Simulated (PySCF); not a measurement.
All values below come from PySCF with B3LYP-D3(BJ)/def2-TZVP // BP86-D3(BJ)/def2-SVP. Isolated molecules, 0 K electronic values unless said otherwise. B3LYP has the VWN-RPA correlation part, as in Gaussian. 

Reference species (SMILES): `c1ccncc1` (neutral, multiplicity 1).

- dipole moment = 2.24 D
- HOMO = -7.21 eV
- HOMO–LUMO gap = 6.09 eV

Changed species: `O` (free base H2O; the reference has free base pyridine).

Problem. Give the shifts of the dipole moment, HOMO and HOMO–LUMO gap.

Solution. the dipole moment drops by 0.12 D, to 2.12 D; the HOMO drops by 1.39 eV, to -8.60 eV; the HOMO–LUMO gap goes up by 2.81 eV, to 8.90 eV.
